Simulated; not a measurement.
Born–Oppenheimer molecular dynamics of CH4Cl (6 atoms, charge 0, multiplicity 2). It starts at the highest image of a converged band, a first-order saddle point between two minima.

Theory: UKS B3LYP/def2-SVP.

- ensemble: NVE (velocity Verlet)
- time step: 0.5 fs
- steps asked: 200
- starting velocities drawn for: 100 K
- seed: 5106

Frames 1 fs apart, positions in Å.

Velocities at 75.0 fs (Å/ps):

```
H -16.20 -52.30 3.11
C 2.40 7.28 2.69
Cl -0.75 -2.14 -1.14
H 6.42 15.07 -12.65
H -3.47 13.31 9.97
H 11.15 12.37 7.49
```

```xyz
6
Properties=species:S:1:pos:R:3 time_fs=75.0 energy_less_start_eV=-0.214 T=512
H -0.125 -0.477 0.177
C 0.225 0.649 0.335
Cl -0.692 -2.035 -0.972
H 0.299 0.986 -0.676
H -0.597 1.117 0.880
H 1.210 0.635 0.797
6
Properties=species:S:1:pos:R:3 time_fs=76.0 energy_less_start_eV=-0.146 T=382
H -0.139 -0.523 0.182
C 0.227 0.656 0.338
Cl -0.693 -2.037 -0.973
H 0.305 1.004 -0.693
H -0.600 1.131 0.891
H 1.221 0.647 0.806
6
Properties=species:S:1:pos:R:3 time_fs=77.0 energy_less_start_eV=-0.069 T=235
H -0.145 -0.552 0.191
C 0.228 0.660 0.340
Cl -0.694 -2.039 -0.975
H 0.311 1.025 -0.711
H -0.599 1.146 0.903
H 1.230 0.659 0.818
6
Properties=species:S:1:pos:R:3 time_fs=78.0 energy_less_start_eV=-0.026 T=153
H -0.145 -0.561 0.203
C 0.229 0.663 0.341
Cl -0.695 -2.041 -0.976
H 0.316 1.046 -0.723
H -0.593 1.159 0.912
H 1.234 0.671 0.830
6
Properties=species:S:1:pos:R:3 time_fs=79.0 energy_less_start_eV=-0.053 T=205
H -0.137 -0.547 0.217
C 0.230 0.664 0.341
Cl -0.695 -2.043 -0.977
H 0.318 1.065 -0.725
H -0.582 1.170 0.920
H 1.231 0.682 0.842
6
Properties=species:S:1:pos:R:3 time_fs=80.0 energy_less_start_eV=-0.157 T=404
H -0.122 -0.513 0.233
C 0.230 0.665 0.341
Cl -0.696 -2.045 -0.978
H 0.319 1.080 -0.715
H -0.566 1.179 0.924
H 1.221 0.692 0.852
6
Properties=species:S:1:pos:R:3 time_fs=81.0 energy_less_start_eV=-0.288 T=654
H -0.101 -0.459 0.251
C 0.230 0.664 0.340
Cl -0.697 -2.047 -0.979
H 0.319 1.091 -0.694
H -0.546 1.185 0.926
H 1.206 0.700 0.860
6
Properties=species:S:1:pos:R:3 time_fs=82.0 energy_less_start_eV=-0.336 T=743
H -0.075 -0.393 0.270
C 0.229 0.662 0.338
Cl -0.697 -2.049 -0.980
H 0.317 1.100 -0.665
H -0.526 1.191 0.927
H 1.189 0.707 0.867
6
Properties=species:S:1:pos:R:3 time_fs=83.0 energy_less_start_eV=-0.208 T=498
H -0.051 -0.332 0.288
C 0.229 0.661 0.336
Cl -0.698 -2.051 -0.980
H 0.315 1.108 -0.637
H -0.507 1.198 0.927
H 1.173 0.714 0.873
6
Properties=species:S:1:pos:R:3 time_fs=84.0 energy_less_start_eV=-0.029 T=161
H -0.034 -0.297 0.305
C 0.229 0.662 0.335
Cl -0.699 -2.053 -0.981
H 0.315 1.118 -0.616
H -0.493 1.207 0.930
H 1.162 0.721 0.880
6
Properties=species:S:1:pos:R:3 time_fs=85.0 energy_less_start_eV=-0.066 T=230
H -0.030 -0.307 0.318
C 0.231 0.665 0.335
Cl -0.699 -2.055 -0.982
H 0.315 1.133 -0.608
H -0.484 1.218 0.934
H 1.157 0.728 0.888
6
Properties=species:S:1:pos:R:3 time_fs=86.0 energy_less_start_eV=-0.234 T=546
H -0.037 -0.353 0.329
C 0.233 0.672 0.337
Cl -0.700 -2.057 -0.983
H 0.318 1.152 -0.613
H -0.480 1.231 0.940
H 1.161 0.736 0.897
```

Of the whole run (100 fs, mean temperature of the second half 395 K): The conserved energy stayed within 0.62 meV per atom of its start (net change -0.045 meV per atom), so the integration is sound. The system heated up, since it started high on the potential surface and ran downhill. A run of 0.1 ps of so small a system gives no equilibrium averages.

The run took 13 min on 1 thread of Intel(R) Xeon(R) Processor @ 2.50GHz (Skylake/Cascade Lake), on a shared host, peak memory 0.13 GiB.
